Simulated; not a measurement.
Geometry (Å), basis def2-TZVP:
```xyz
2

F      0.00000     0.00000    -1.00770
Cl     0.00000     0.00000     0.53349
```

Output of a run of the program:

```
Functional definition: PBE0
integrals: 0.01 GiB planned
424 factors; their error is unknown
mean field: 0.17 GiB planned
mean field evaluation 1: about -15211.1398 eV, gradient 5.3e1 eV
mean field evaluation 2: about -15163.8181 eV, gradient 1.2e2 eV
mean field evaluation 4: about -15219.5483 eV, gradient 3.6e0 eV
mean field evaluation 8: about -15219.6401 eV, gradient 9.7e-2 eV
mean field evaluation 16: about -15219.6401 eV, gradient 1.8e-5 eV
mean field -15219.64012206 eV, -559.3114582431 hartree, gradient 2.0e-5 eV, S^2 0.754365; 0 other end points of the search recorded, 0 dependent functions left out
reference -15219.64013460 eV, -559.3114587038 hartree; 13, 12 occupied and 55, 56 virtual orbitals, 424 factors
Total energy: -15219.64013460 eV, -559.3114587038 hartree
```

Question: Write an input that produces this run.

Answer: Several could match; the one computed here: 
Input:
```yaml
crystal:
  periodic: [false, false, false]
  atoms:
    - {symbol: F, position_ang: [-0.00000000, -0.00000000, -1.00770435]}
    - {symbol: Cl, position_ang: [0.00000000, 0.00000000, 0.53349054]}
basis:
  gaussian:
    orbitals: def2-TZVP
hamiltonian:
  xc: {name: PBE0}
total_charge: 1
magnetization: {spin_polarized: true, initial_magnetization: 1}
```
